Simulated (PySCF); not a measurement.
Molecule: SMILES Fc1ncsn1, C2HFN2S.

Numbering as in the mapped SMILES `[F:1][c:2]1[n:3][cH:4][s:5][n:6]1`; H(Xn) means a hydrogen on atom n.

Spin–spin couplings on one PBE0-D3(BJ)/def2-SVP geometry, PySCF, gas phase, non-relativistic, equivalent pairs averaged; isotopes 19F, 13C, 1H, 33S, 15N; functional B3LYP.

Task: How do the couplings (Hz) change with the basis set? Times are CPU seconds on shared hosts with different chips, so compare them loosely. Far from the basis limit: pcJ-0, 6-31G*, cc-pVTZ, def2-TZVP.

Result: 
```
    basis set  functions  1J(F1,C2)  1J(C4,H(C4))  1J(C4,S5)  1J(S5,N6)  1J(C2,N6)  1J(N3,C4)  1J(C2,N3)  core-s
        pcJ-0         85     -397.9         200.5      -51.7       39.7       12.9       11.8        7.2     8.6
       6-31G*         90     -173.6         208.7      -17.7       18.3      -12.3       -8.0      -11.0     8.9
        pcJ-1        176     -311.5         224.2      -28.8       27.9       -3.9       -0.1       -3.3      22
      cc-pVTZ        198     -291.9         203.2      -25.6       24.4      -13.6       -3.8       -6.0      30
    def2-TZVP        198     -339.5         211.5      -25.4       24.5       -3.1        1.5       -2.5      31
aug-cc-pVTZ-J        318     -317.0         226.9      -30.2       27.0       -3.8        0.6       -3.1      64
```

The Fermi-contact term samples the wavefunction at the nucleus, which is why sets with added tight s functions (names with J) are made for couplings.
